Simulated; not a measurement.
**Which isomer of CH5SSi− gives these data?**

These gas-phase data were calculated for one isomer of CH5SSi− at PBE0-D3(BJ)/def2-SVPD (harmonic, unscaled wavenumbers; equilibrium rotational constants with average atomic masses):

```
rotational constants            : 17.36, 3.721, 3.238 GHz
all wavenumbers above 1500 cm⁻¹ : 3134, 3116, 3018, 2063, 2032
```

Candidates:

(1) `[SiH3]C[S-]`, a singlet
(2) `C[SiH2][S-]`, a singlet

Which candidate do the data belong to?

Candidate (2). 2 modes lie between 2000 and 2380 cm⁻¹, one for each Si–H bond, while (1) has 3.

The same quantities for all candidates:

|  | rotational constants (GHz) | wavenumbers above 1500 cm⁻¹ | E above the lowest, PBE0-D3(BJ)/def2-SVPD (kcal/mol) |
| --- | --- | --- | --- |
| (1) | 20.16, 3.46, 3.12 | 3048, 2997, 2205, 2204, 2019 | 40.2 |
| (2) | 17.36, 3.721, 3.238 | 3134, 3116, 3018, 2063, 2032 | 0.0 |

Programs: an electronic-structure code.

Time and hardware: 4 timed runs behind this (inputs of 8 atoms) took 7.8 to 80 s of wall time each, on 2 threads of Arm Neoverse V1. The hosts were shared with other jobs. The program was a development build.
